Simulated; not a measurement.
Input (B3LYP-D3(BJ)/def2-TZVP):

Input:
```yaml
crystal:
  periodic: [false, false, false]
  atoms:
    - {symbol: O, position_ang: [0.07271965, -1.10467749, -0.00597964]}
    - {symbol: C, position_ang: [0.04900628, 0.27186437, -0.00835441]}
    - {symbol: C, position_ang: [1.42444838, -1.69949652, -0.01585759]}
    - {symbol: C, position_ang: [-1.38929076, 0.80480746, -0.00782710]}
    - {symbol: H, position_ang: [0.58372454, 0.68420022, 0.88099235]}
    - {symbol: H, position_ang: [0.58181573, 0.68067354, -0.90023988]}
    - {symbol: H, position_ang: [1.95575087, -1.21764395, -0.91087494]}
    - {symbol: H, position_ang: [1.97095522, -1.21256001, 0.86694946]}
    - {symbol: H, position_ang: [-1.91346782, 0.44426637, -0.89081357]}
    - {symbol: H, position_ang: [-1.91375343, 0.44179066, 0.87392294]}
    - {symbol: H, position_ang: [-1.39755746, 1.89638293, -0.00626351]}
basis:
  gaussian:
    orbitals: def2-TZVP
hamiltonian:
  xc: b3lyp
  dispersion: d3bj
total_charge: -1
relax: {f_tol: 0.002, max_steps: 150}
```

Output:

```
WARN dft: RAYON_NUM_THREADS=4 ignored (pool sized by the plan → 4); use --threads N
Functional definition: B3LYP
integrals: 0.06 GiB planned
999 factors; their error is unknown
mean field: 0.68 GiB planned
mean field evaluation 1: about -5267.0156 eV, gradient 4.6e1 eV
mean field evaluation 2: about -5237.0313 eV, gradient 7.8e1 eV
mean field evaluation 4: about -5271.7153 eV, gradient 1.2e1 eV
mean field evaluation 8: about -5272.1957 eV, gradient 1.9e-1 eV
mean field evaluation 16: about -5272.1830 eV, gradient 6.5e-3 eV
mean field -5272.18296791 eV, -193.7491504566 hartree, gradient 1.4e-5 eV, S^2 0.000000; 0 other end points of the search recorded, 0 dependent functions left out
the calculation of the forces begins
reference -5272.18323002 eV, -193.7491600890 hartree; 17, 17 occupied and 149, 149 virtual orbitals, 999 factors
relax step   1: F+E_penalty+E_count = -5272.46134385 eV  Δ(F+E_penalty+E_count) = +0.000e0 eV  max|allowed force component| = 7.593e-1 eV/Å  Δτ_max = 0.0000 Å  (30 SCF iters, accepted)
these checks for a lower state are left out or cut short: starts, cluster_reference, orbital_swaps, neighbouring_geometries, increment
integrals: 0.06 GiB planned
999 factors; their error is unknown
mean field: 0.68 GiB planned
mean field -5272.20518620 eV, -193.7499669639 hartree, gradient 1.3e-5 eV, S^2 0.000000; 0 other end points of the search recorded, 0 dependent functions left out
the calculation of the forces begins
reference -5272.20544797 eV, -193.7499765837 hartree; 17, 17 occupied and 149, 149 virtual orbitals, 999 factors
relax step   2: F+E_penalty+E_count = -5272.48324230 eV  Δ(F+E_penalty+E_count) = -2.190e-2 eV  max|allowed force component| = 3.980e-1 eV/Å  Δτ_max = 0.0214 Å  (31 SCF iters, accepted)
these checks for a lower state are left out or cut short: starts, cluster_reference, orbital_swaps, neighbouring_geometries, increment
integrals: 0.06 GiB planned
999 factors; their error is unknown
mean field: 0.68 GiB planned
mean field evaluation 32: about -5272.2111 eV, gradient 6.2e-3 eV
mean field -5272.21107173 eV, -193.7501832531 hartree, gradient 2.5e-5 eV, S^2 0.000000; 0 other end points of the search recorded, 0 dependent functions left out
the calculation of the forces begins
reference -5272.21133371 eV, -193.7501928808 hartree; 17, 17 occupied and 149, 149 virtual orbitals, 999 factors
relax step   3: F+E_penalty+E_count = -5272.48867878 eV  Δ(F+E_penalty+E_count) = -5.436e-3 eV  max|allowed force component| = 5.487e-2 eV/Å  Δτ_max = 0.0182 Å  (32 SCF iters, accepted)
these checks for a lower state are left out or cut short: starts, cluster_reference, orbital_swaps, neighbouring_geometries, increment
integrals: 0.06 GiB planned
999 factors; their error is unknown
mean field: 0.68 GiB planned
mean field -5272.21121730 eV, -193.7501886027 hartree, gradient 2.3e-5 eV, S^2 0.000000; 0 other end points of the search recorded, 0 dependent functions left out
the calculation of the forces begins
reference -5272.21147906 eV, -193.7501982222 hartree; 17, 17 occupied and 149, 149 virtual orbitals, 999 factors
relax step   4: F+E_penalty+E_count = -5272.48893150 eV  Δ(F+E_penalty+E_count) = -2.527e-4 eV  max|allowed force component| = 1.597e-2 eV/Å  Δτ_max = 0.0045 Å  (32 SCF iters, accepted)
these checks for a lower state are left out or cut short: starts, cluster_reference, orbital_swaps, neighbouring_geometries, increment
integrals: 0.06 GiB planned
999 factors; their error is unknown
mean field: 0.68 GiB planned
mean field -5272.21121500 eV, -193.7501885181 hartree, gradient 2.3e-5 eV, S^2 0.000000; 0 other end points of the search recorded, 0 dependent functions left out
the calculation of the forces begins
reference -5272.21147673 eV, -193.7501981364 hartree; 17, 17 occupied and 149, 149 virtual orbitals, 999 factors
relax step   5: F+E_penalty+E_count = -5272.48894895 eV  Δ(F+E_penalty+E_count) = -1.745e-5 eV  max|allowed force component| = 3.429e-3 eV/Å  Δτ_max = 0.0015 Å  (33 SCF iters, accepted)
these checks for a lower state are left out or cut short: starts, cluster_reference, orbital_swaps, neighbouring_geometries, increment
integrals: 0.06 GiB planned
999 factors; their error is unknown
mean field: 0.68 GiB planned
mean field -5272.21122317 eV, -193.7501888183 hartree, gradient 2.3e-5 eV, S^2 0.000000; 0 other end points of the search recorded, 0 dependent functions left out
the calculation of the forces begins
reference -5272.21148488 eV, -193.7501984359 hartree; 17, 17 occupied and 149, 149 virtual orbitals, 999 factors
relax step   6: F+E_penalty+E_count = -5272.48894829 eV  Δ(F+E_penalty+E_count) = +6.592e-7 eV  max|allowed force component| = 6.732e-3 eV/Å  Δτ_max = 0.0013 Å  (33 SCF iters, rejected (line search))
these checks for a lower state are left out or cut short: starts, cluster_reference, orbital_swaps, neighbouring_geometries, increment
integrals: 0.06 GiB planned
999 factors; their error is unknown
mean field: 0.68 GiB planned
mean field -5272.21121196 eV, -193.7501884065 hartree, gradient 2.3e-5 eV, S^2 0.000000; 0 other end points of the search recorded, 0 dependent functions left out
the calculation of the forces begins
reference -5272.21147367 eV, -193.7501980242 hartree; 17, 17 occupied and 149, 149 virtual orbitals, 999 factors
relax step   7: F+E_penalty+E_count = -5272.48895063 eV  Δ(F+E_penalty+E_count) = -1.675e-6 eV  max|allowed force component| = 1.395e-3 eV/Å  Δτ_max = 0.0007 Å  (33 SCF iters, accepted)
integrals: 0.06 GiB planned
999 factors; their error is unknown
mean field: 0.68 GiB planned
mean field evaluation 64: about -5272.2234 eV, gradient 2.7e-4 eV
mean field -5272.21121196 eV, -193.7501884065 hartree, gradient 2.3e-5 eV, S^2 0.000000; 1 other end points of the search recorded, 0 dependent functions left out
the calculation of the forces begins
reference -5272.21147367 eV, -193.7501980242 hartree; 17, 17 occupied and 149, 149 virtual orbitals, 999 factors
Total energy: -5272.48921234 eV, -193.7604047319 hartree
Atom 0 at     0.078425    -1.085446    -0.011064 Å, force     0.001068    -0.000883    -0.000244 eV/Å
Atom 1 at     0.058902     0.301831    -0.010922 Å, force    -0.000307     0.001136    -0.000151 eV/Å
Atom 2 at     1.432175    -1.707320    -0.015979 Å, force    -0.000613    -0.001395     0.000149 eV/Å
Atom 3 at    -1.385558     0.800813    -0.007022 Å, force     0.000275     0.000034     0.000217 eV/Å
Atom 4 at     0.597321     0.706090     0.869965 Å, force    -0.000081    -0.000258    -0.000183 eV/Å
Atom 5 at     0.592559     0.706146    -0.894642 Å, force     0.000136    -0.000124    -0.000096 eV/Å
Atom 6 at     1.950110    -1.244590    -0.895077 Å, force    -0.000192     0.000894     0.000397 eV/Å
Atom 7 at     1.956966    -1.243522     0.858472 Å, force    -0.000091     0.000431    -0.000189 eV/Å
Atom 8 at    -1.914592     0.430607    -0.889126 Å, force    -0.000037    -0.000161     0.000058 eV/Å
Atom 9 at    -1.910178     0.429397     0.877205 Å, force    -0.000043    -0.000003     0.000117 eV/Å
Atom 10 at    -1.431779     1.895601    -0.006156 Å, force    -0.000114     0.000329    -0.000076 eV/Å
Dipole moment:    -0.882395     1.356323     0.002755 e Å
```
